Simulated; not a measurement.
**A substitution series on C: H to CH3**

On one C centre that keeps NH2, n of the H ligands are replaced by CH3. The atomisation energy (no zero-point term) y in kJ/mol at CCSD(T)/CBS estimate. Shapes, held fixed at every level: PBE0-D4/def2-TZVP. Flexible molecules stand in one conformer, not always the lowest. Programs: an electronic-structure code.

```
molecule  n  y (kJ/mol)
    CH5N  0        2437
   C2H7N  1           ?
   C3H9N  2        4921
  C4H11N  3        6164
```

**Question.** Fit y = c + s·n to the known rows and predict C2H7N.

**Answer.** 
1. Means of the 3 rows: n = 1.66667, y = 4507.3.
2. Σ(Δn)² = 4.6667, Σ(Δn·Δy) = 5797.3, so the slope is 5797.3/4.6667 = 1242.3.
3. Intercept: 4507.3 − (1242.3) × 1.66667 = 2436.8. The largest residual of the fit is 0.4.
4. C2H7N: 2436.8 + (1242.3) × 1 = 3679 kJ/mol.

The run gave 3676 kJ/mol, so the prediction is off by +3 kJ/mol, more than the scatter of the fit. The steps are nearly additive. The slope is the difference between a C–CH3 and a C–H bond with the ligands’ own bonds. Other levels give for C2H7N: PBE0-D4/def2-TZVPP 3686; MP2/def2-SVP 3496; CCSD(T)/def2-TZVPP 3587 kJ/mol. The CBS estimate extrapolates MP2 from def2-TZVPP and def2-QZVPP and adds CCSD(T) − MP2 in the triple-zeta set, cores frozen.

Cost: 12 of the runs behind this (inputs of 7 to 16 atoms) took 0.6 s to 10 min of wall time each (median 4.9 s), on 2 to 4 threads of Arm Neoverse V2 (where recorded). Some hosts were shared, so the times are rough. The program was a development build.
